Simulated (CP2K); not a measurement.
# UPade/SZV-MOLOPT-SR-GTH (core potential) run of C2H5O (ethoxy radical)

Aim: the vertical doublet–quartet gap of C2H5O (ethoxy radical) at UPade/SZV-MOLOPT-SR-GTH (core potential), from 2 runs. 

Program for the calculation: CP2K 2026.2.

3 further runs of the same task are left out: 1 that didn't finish, 2 set aside as unsound or not needed.

### 1 The structure to begin with

The species is C2H5O (8 atoms), meant as a doublet with charge 0. SMILES: `CC[O]`. The coordinates come from a PBE0-D4/def2-TZVP relaxation.

Bond lengths: C1–C2 1.515 Å, C2–O3 1.356 Å, C1–H4 1.093 Å, C1–H5 1.092 Å, C1–H6 1.092 Å, C2–H7 1.108 Å, C2–H8 1.108 Å. Some angles: C1–C2–O3 115.9°, C1–C2–H7 111.7°, C1–C2–H8 111.7°, O3–C2–H7 107.2°, O3–C2–H8 107.0°, C2–C1–H4 110.8°, C2–C1–H5 110.5°, C2–C1–H6 110.5°, H7–C2–H8 102.4°, H4–C1–H5 108.4°.

### 2 A single-point energy at UPade/SZV-MOLOPT-SR-GTH (core potential)

Input file molecule.xyz:

```xyz
8

C     -0.448800     0.594100    -0.264500
C      0.392800    -0.560600     0.239800
O      1.676500    -0.263400     0.560000
H     -1.464700     0.263300    -0.495200
H     -0.010900     1.018500    -1.170000
H     -0.505800     1.382200     0.488700
H      0.422200    -1.394700    -0.489000
H     -0.061300    -1.039300     1.130100
```

Input file job.inp:

```
&GLOBAL
  PROJECT job
  RUN_TYPE ENERGY
  PRINT_LEVEL MEDIUM
&END
&FORCE_EVAL
  METHOD QUICKSTEP
  &DFT
    BASIS_SET_FILE_NAME BASIS_MOLOPT
    POTENTIAL_FILE_NAME GTH_POTENTIALS
    MULTIPLICITY 2
    LSD T
    &QS
      METHOD GPW
      EPS_DEFAULT 1.0E-10
    &END
    &MGRID
      CUTOFF 400
      REL_CUTOFF 50
      NGRIDS 4
    &END
    &POISSON
      PERIODIC NONE
      POISSON_SOLVER MULTIPOLE
    &END
    &SCF
      SCF_GUESS ATOMIC
      EPS_SCF 1.0E-06
      MAX_SCF 30
      &OT
        MINIMIZER DIIS
        PRECONDITIONER FULL_SINGLE_INVERSE
      &END
      &OUTER_SCF
        EPS_SCF 1.0E-06
        MAX_SCF 5
      &END
    &END
    &XC
      &XC_FUNCTIONAL PADE
      &END
    &END
    &PRINT
      &MOMENTS
        PERIODIC F
        REFERENCE COM
        MAX_MOMENT 1
      &END
      &MO_CUBES
        NLUMO 1
        NHOMO -1
        WRITE_CUBE F
      &END
      &HIRSHFELD OFF
      &END
    &END
  &END
  &SUBSYS
    &CELL
      ABC 10.1 9.8 9.3
      PERIODIC NONE
    &END
    &TOPOLOGY
      COORD_FILE_NAME molecule.xyz
      COORD_FILE_FORMAT XYZ
      &CENTER_COORDINATES
      &END
    &END
    &KIND C
      BASIS_SET SZV-MOLOPT-SR-GTH-q4
      POTENTIAL GTH-PADE-q4
    &END
    &KIND O
      BASIS_SET SZV-MOLOPT-SR-GTH-q6
      POTENTIAL GTH-PADE-q6
    &END
    &KIND H
      BASIS_SET SZV-MOLOPT-SR-GTH-q1
      POTENTIAL GTH-PADE-q1
    &END
  &END
&END
```

Command:

```
$ OMP_NUM_THREADS=1 cp2k.psmp -i job.inp -o job.out
```

Log:

```text
CP2K| version string:                                       CP2K version 2026.2
[...]
 GLOBAL| Method name                                                        CP2K
[...]
 GLOBAL| Run type                                                         ENERGY
[...]
 DFT| Spin unrestricted (spin-polarized) Kohn-Sham calculation               UKS
 DFT| Multiplicity                                                             2
[...]
 DFT| Charge                                                                   0
[...]
 FUNCTIONAL| PADE:
 QS| Method:                                                                 GPW
[...]
 QS| Density cutoff [a.u.]:                                                200.0
[...]
 QS| Relative density cutoff [a.u.]:                                        25.0
[...]
                             - Atoms:                                          8
[...]
                             - Spherical basis functions:                     17
[...]
 Number of electrons:                                                         10
[...]
     1 OT DIIS     0.80E-01    0.5     0.18064339       -27.8668447258 -2.79E+01
[...]
    17 OT DIIS     0.80E-01    0.6     0.00000084       -30.1353148126 -1.80E-10
  *** SCF run converged in    17 steps ***
[...]
  Overlap energy of the core charge distribution:               0.00000244826398
  Self energy of the core charge distribution:                -73.94230941723519
  Core Hamiltonian energy:                                     22.82945141172898
  Hartree energy:                                              29.59939430484443
  Exchange-correlation energy:                                 -8.62185356023075
  Total energy:                                               -30.13531481262854
[...]
                     Mulliken Population Analysis
 #  Atom  Element  Kind  Atomic population (alpha,beta) Net charge  Spin moment
       1     C        1         2.174367     2.177377    -0.351744    -0.003010
       2     C        1         2.016578     2.035010    -0.051588    -0.018432
       3     O        2         3.602216     2.729753    -0.331969     0.872463
       4     H        3         0.436306     0.437334     0.126360    -0.001029
       5     H        3         0.434756     0.432310     0.132934     0.002446
       6     H        3         0.434700     0.432291     0.133008     0.002409
       7     H        3         0.450369     0.378489     0.171142     0.071881
       8     H        3         0.450708     0.377436     0.171856     0.073271
 # Total charge and spin       10.000000     9.000000     0.000000     1.000000
[...]
  Dipole moment [Debye]
    X= -0.2591027E+01 Y= -0.6957463E+00 Z= -0.6202283E+00  Total=      2.7535734
[...]
 HOMO - LUMO gap [eV] :    0.268171
 ENERGY| Total FORCE_EVAL ( QS ) energy [hartree]            -30.135314812628543
[...]
```

Wall time 31 s (1 thread of Arm Neoverse V2, shared host); peak memory 0.76 GiB.

### 3 The quartet, same level

Input file qs.inp:

```
&GLOBAL
 PROJECT_NAME qs
 RUN_TYPE ENERGY
 PRINT_LEVEL MEDIUM
&END GLOBAL

&FORCE_EVAL
 METHOD QUICKSTEP
 &DFT
  BASIS_SET_FILE_NAME BASIS_MOLOPT
  POTENTIAL_FILE_NAME GTH_POTENTIALS
  MULTIPLICITY 4
  UNRESTRICTED_KOHN_SHAM T
  &QS
   METHOD GPW
   EPS_DEFAULT 1.0E-10
  &END QS
  &MGRID
   CUTOFF 400
   REL_CUTOFF 50
   NGRIDS 4
  &END MGRID
  &POISSON
   PERIODIC NONE
   POISSON_SOLVER MULTIPOLE
  &END POISSON
  &SCF
   SCF_GUESS ATOMIC
   EPS_SCF 1.0E-06
   MAX_SCF 30
   &OT
    MINIMIZER DIIS
    PRECONDITIONER FULL_SINGLE_INVERSE
   &END OT
   &OUTER_SCF
    EPS_SCF 1.0E-06
    MAX_SCF 8
   &END OUTER_SCF
  &END SCF
  &XC
   &XC_FUNCTIONAL PADE
   &END XC_FUNCTIONAL
  &END XC
  &PRINT
   &MOMENTS
    PERIODIC F
    REFERENCE COM
    MAX_MOMENT 1
   &END MOMENTS
   &MO_CUBES
    NLUMO 1
    NHOMO -1
    WRITE_CUBE F
   &END MO_CUBES
   &HIRSHFELD OFF
   &END HIRSHFELD
  &END PRINT
 &END DFT
 &SUBSYS
  &CELL
   ABC 10.1 9.8 9.3
   PERIODIC NONE
  &END CELL
  &COORD
   C     -0.448800     0.594100    -0.264500
   C      0.392800    -0.560600     0.239800
   O      1.676500    -0.263400     0.560000
   H     -1.464700     0.263300    -0.495200
   H     -0.010900     1.018500    -1.170000
   H     -0.505800     1.382200     0.488700
   H      0.422200    -1.394700    -0.489000
   H     -0.061300    -1.039300     1.130100
  &END COORD
  &TOPOLOGY
   &CENTER_COORDINATES
   &END CENTER_COORDINATES
  &END TOPOLOGY
  &KIND C
   BASIS_SET SZV-MOLOPT-SR-GTH-q4
   POTENTIAL GTH-PADE-q4
  &END KIND
  &KIND O
   BASIS_SET SZV-MOLOPT-SR-GTH-q6
   POTENTIAL GTH-PADE-q6
  &END KIND
  &KIND H
   BASIS_SET SZV-MOLOPT-SR-GTH-q1
   POTENTIAL GTH-PADE-q1
  &END KIND
 &END SUBSYS
&END FORCE_EVAL
```

Command:

```
$ OMP_NUM_THREADS=1 cp2k.psmp -i qs.inp -o qs.out
```

Log:

```text
CP2K| version string:                                       CP2K version 2026.2
[...]
 GLOBAL| Method name                                                        CP2K
[...]
 GLOBAL| Run type                                                         ENERGY
[...]
 DFT| Spin unrestricted (spin-polarized) Kohn-Sham calculation               UKS
 DFT| Multiplicity                                                             4
[...]
 DFT| Charge                                                                   0
[...]
 FUNCTIONAL| PADE:
 QS| Method:                                                                 GPW
[...]
 QS| Density cutoff [a.u.]:                                                200.0
[...]
 QS| Relative density cutoff [a.u.]:                                        25.0
[...]
                             - Atoms:                                          8
[...]
                             - Spherical basis functions:                     17
[...]
 Number of electrons:                                                         11
[...]
     1 OT DIIS     0.80E-01    0.5     0.17379677       -27.6803015821 -2.77E+01
[...]
    28 OT DIIS     0.80E-01    0.6     0.00000072       -29.6966777766 -1.29E-10
  *** SCF run converged in    28 steps ***
[...]
  Overlap energy of the core charge distribution:               0.00000244826398
  Self energy of the core charge distribution:                -73.94230941723519
  Core Hamiltonian energy:                                     23.57036995105478
  Hartree energy:                                              29.34692646551018
  Exchange-correlation energy:                                 -8.67166722423218
  Total energy:                                               -29.69667777663844
[...]
                     Mulliken Population Analysis
 #  Atom  Element  Kind  Atomic population (alpha,beta) Net charge  Spin moment
       1     C        1         2.225556     2.107531    -0.333088     0.118025
       2     C        1         2.467775     1.731184    -0.198959     0.736591
       3     O        2         3.905596     2.180270    -0.085866     1.725326
       4     H        3         0.504677     0.410386     0.084937     0.094290
       5     H        3         0.449273     0.429969     0.120758     0.019304
       6     H        3         0.449052     0.430082     0.120866     0.018969
       7     H        3         0.498461     0.355596     0.145943     0.142866
       8     H        3         0.499610     0.354982     0.145408     0.144628
 # Total charge and spin       11.000000     8.000000    -0.000000     3.000000
[...]
  Dipole moment [Debye]
    X= -0.1066433E+01 Y= -0.6275464E+00 Z= -0.1816023E+00  Total=      1.2506294
[...]
 HOMO - LUMO gap [eV] :    2.872976
 ENERGY| Total FORCE_EVAL ( QS ) energy [hartree]            -29.696677776638438
[...]
```

Wall time 37 s (1 thread of Arm Neoverse V2, shared host); peak memory 0.76 GiB.

### 4 Outcome

At UPade/SZV-MOLOPT-SR-GTH (core potential):

```
                                        quantity         value
                           doublet: total energy  -30.13531 Eh
                          doublet: dipole moment        2.75 D
     doublet: HOMO energy (highest over α and β)      -4.53 eV
      doublet: LUMO energy (lowest over α and β)      -4.26 eV
                                   doublet: ⟨S²⟩         0.751
                           quartet: total energy  -29.69668 Eh
                          quartet: dipole moment        1.25 D
                                   quartet: ⟨S²⟩         3.751
vertical energy of the quartet above the doublet     11.936 eV
```

At this shape the quartet lies 11.94 eV (275 kcal/mol) above the doublet. In a minimal basis such a difference can be off by several eV, whatever the method.
